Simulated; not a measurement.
## Nudged elastic band run: ClH3MgO

Input:

```yaml
crystal:
  periodic: [false, false, false]
  atoms:
    - { symbol: Mg, position_ang: [-0.657584, 0.166052, -0.89622] }
    - { symbol: H, position_ang: [-1.463603, 1.547257, -1.488077] }
    - { symbol: Cl, position_ang: [-0.043079, -2.055562, -0.943512] }
    - { symbol: H, position_ang: [0.838083, 0.786188, 1.57004] }
    - { symbol: O, position_ang: [0.503015, 0.241766, 0.840746] }
    - { symbol: H, position_ang: [0.823169, -0.685599, 0.917022] }
basis:
  gaussian: { orbitals: def2-SVPD }
hamiltonian:
  xc: pbe
  dispersion: d4
neb:
  order_check: false
  images: 7
  f_tol: 0.05
  max_iterations: 60
  final_atoms:
    - { symbol: Mg, position_ang: [0.0174597, -0.68940864, -0.27568165] }
    - { symbol: H, position_ang: [-0.88756802, 1.35314381, -0.71893637] }
    - { symbol: Cl, position_ang: [-0.9279798, -1.63450669, -2.06276954] }
    - { symbol: H, position_ang: [-0.48408606, 1.48896942, -0.06880757] }
    - { symbol: O, position_ang: [0.85899737, -0.07432877, 1.21869968] }
    - { symbol: H, position_ang: [1.42317781, -0.44376712, 1.90749445] }
  initial_path:
    images:
      - { positions_ang: [[-0.657584, 0.166052, -0.89622], [-1.463603, 1.547257, -1.488077], [-0.043079, -2.055562, -0.943512], [0.838083, 0.786188, 1.57004], [0.503015, 0.241766, 0.840746], [0.823169, -0.685599, 0.917022]] }
      - { positions_ang: [[-0.58563073, -0.08025581, -0.88272498], [-1.24572699, 1.50372647, -1.19411765], [-0.23661093, -2.13300056, -1.2651257], [0.62437701, 0.86633879, 1.28762888], [0.54106718, 0.23828902, 0.90024932], [0.90252546, -0.3949959, 1.15408913]] }
      - { positions_ang: [[-0.51367745, -0.32656363, -0.86922997], [-1.02785097, 1.46019593, -0.9001583], [-0.43014286, -2.21043911, -1.58673941], [0.41067101, 0.94648957, 1.00521777], [0.57911935, 0.23481203, 0.95975265], [0.98188192, -0.10439279, 1.39115627]] }
      - { positions_ang: [[-0.44172418, -0.57287144, -0.85573495], [-0.80997496, 1.4166654, -0.60619896], [-0.62367479, -2.28787767, -1.90835311], [0.19696502, 1.02664036, 0.72280665], [0.61717153, 0.23133505, 1.01925597], [1.06123838, 0.18621031, 1.6282234]] }
      - { positions_ang: [[-0.36977091, -0.81917926, -0.84223993], [-0.59209895, 1.37313486, -0.31223961], [-0.81720672, -2.36531623, -2.22996682], [-0.01674098, 1.10679115, 0.44039553], [0.65522371, 0.22785806, 1.07875929], [1.14059484, 0.47681342, 1.86529053]] }
      - { positions_ang: [[-0.27296326, -0.7867366, -0.70060036], [-0.66596622, 1.3681371, -0.4139138], [-0.84489999, -2.18261384, -2.1881675], [-0.13357725, 1.20233571, 0.31309476], [0.70616712, 0.15231135, 1.11374439], [1.21124058, 0.24666828, 1.87584151]] }
      - { positions_ang: [[-0.1761556, -0.75429395, -0.55896079], [-0.73983348, 1.36313933, -0.51558799], [-0.87259326, -1.99991146, -2.14636818], [-0.25041352, 1.29788028, 0.18579398], [0.75711054, 0.07676464, 1.14872949], [1.28188633, 0.01652315, 1.88639249]] }
      - { positions_ang: [[-0.07934795, -0.7218513, -0.41732122], [-0.81370075, 1.35814157, -0.61726218], [-0.90028653, -1.81720907, -2.10456886], [-0.36724979, 1.39342485, 0.0584932], [0.80805395, 0.00121793, 1.18371459], [1.35253207, -0.21362199, 1.89694347]] }
      - { positions_ang: [[0.0174597, -0.68940864, -0.27568165], [-0.88756802, 1.35314381, -0.71893637], [-0.9279798, -1.63450669, -2.06276954], [-0.48408606, 1.48896942, -0.06880757], [0.85899737, -0.07432877, 1.21869968], [1.42317781, -0.44376712, 1.90749445]] }
```

Command:

```bash
$ dft run input.yaml --threads 2 --pin off --max-ram 3072MiB --backend cpu --events-out ev --progress --plain --runs-dir out
```

Output, in part (warnings, iteration lines, the closing report on the highest movable image, with atoms numbered from 0):

```
NEB end point (image 0): max|allowed force component| = 1.108e-2 eV/Å (the criterion of neb.relax_end_points is 1.000e-2)
NEB end point (image 8): max|allowed force component| = 2.198e-2 eV/Å (the criterion of neb.relax_end_points is 1.000e-2)
NEB iter   1: max|band force component| = 3.116e1 eV/Å  barrier→ = 7.7734 eV  barrier← = 7.8350 eV  Δτ_max = 0.2000 Å  (234 SCF iters)
NEB iter   2: max|band force component| = 1.207e1 eV/Å  barrier→ = 1.2057 eV  barrier← = 1.2672 eV  Δτ_max = 0.1987 Å  (230 SCF iters)
NEB iter   3: max|band force component| = 3.850e0 eV/Å  barrier→ = 0.4482 eV  barrier← = 0.5097 eV  Δτ_max = 0.2000 Å  (207 SCF iters)
NEB iter   4: max|band force component| = 3.816e0 eV/Å  barrier→ = 0.5878 eV  barrier← = 0.6493 eV  Δτ_max = 0.1959 Å  (216 SCF iters)
NEB iter   5: max|band force component| = 9.169e-1 eV/Å  barrier→ = 0.5061 eV  barrier← = 0.5677 eV  Δτ_max = 0.1927 Å  (204 SCF iters)
NEB iter   6: max|band force component| = 1.087e0 eV/Å  barrier→ = 0.5388 eV  barrier← = 0.6003 eV  Δτ_max = 0.0935 Å  (204 SCF iters)
NEB iter   7: max|band force component| = 2.504e-1 eV/Å  barrier→ = 0.4231 eV  barrier← = 0.4846 eV  CI = image 5  Δτ_max = 0.1897 Å  (200 SCF iters)
NEB iter   8: max|band force component| = 1.345e0 eV/Å  barrier→ = 0.4455 eV  barrier← = 0.5070 eV  CI = image 5  Δτ_max = 0.0972 Å  (207 SCF iters)
NEB iter   9: max|band force component| = 3.885e-1 eV/Å  barrier→ = 0.4533 eV  barrier← = 0.5149 eV  CI = image 5  Δτ_max = 0.0729 Å  (200 SCF iters)
NEB iter  10: max|band force component| = 1.500e-1 eV/Å  barrier→ = 0.4567 eV  barrier← = 0.5182 eV  CI = image 5  Δτ_max = 0.0324 Å  (202 SCF iters)
NEB iter  11: max|band force component| = 9.333e-2 eV/Å  barrier→ = 0.4530 eV  barrier← = 0.5145 eV  CI = image 5  Δτ_max = 0.0080 Å  (197 SCF iters)
NEB iter  12: max|band force component| = 4.883e-2 eV/Å  barrier→ = 0.4523 eV  barrier← = 0.5138 eV  CI = image 5  Δτ_max = 0.0000 Å  (367 SCF iters)
Total energy: -20047.23954942 eV, -736.7224649340 hartree
Atom 0 at    -0.321095    -0.492369    -0.667906 Å, force    -0.003158    -0.012622     0.005890 eV/Å
Atom 1 at    -0.646049     1.340225    -0.410059 Å, force    -0.002138     0.008031    -0.000120 eV/Å
Atom 2 at    -0.717712    -2.217373    -2.027942 Å, force     0.003682    -0.001138    -0.000687 eV/Å
Atom 3 at    -0.018431     1.047489     0.433875 Å, force     0.007449    -0.019684     0.007577 eV/Å
Atom 4 at     0.535734     0.113766     0.971778 Å, force    -0.008518     0.050323    -0.017850 eV/Å
Atom 5 at     1.167553     0.208364     1.700253 Å, force     0.002683    -0.024911     0.005190 eV/Å
Dipole moment:     0.323837     0.451061     0.587969 e Å
```

It converged. A vibrational analysis at the climbing image gives one clearly imaginary mode, 911i cm⁻¹: a first-order saddle point. The orbitals stay closed-shell, which can raise the energy where a bond breaks towards radicals; this wasn't checked here.

Final band (atoms are numbered from 1 in the order of the input):

```csv
image,path coordinate (Å),energy (eV),H4–O5 (Å),H2–H4 (Å)
0,0.00,0.00,0.97,3.90
1,0.60,0.03,0.97,3.41
2,1.19,0.08,0.97,2.89
3,1.79,0.14,0.98,2.35
4,2.38,0.24,1.00,1.77
5,2.98,0.45,1.21,1.09
6,3.49,0.15,1.66,0.82
7,4.01,-0.03,2.04,0.78
8,4.52,-0.06,2.43,0.78
```

Time of the run: 58 s on 2 threads of Intel(R) Xeon(R) 6975P-C (Granite Rapids) (shared host), peak memory 0.18 GiB.
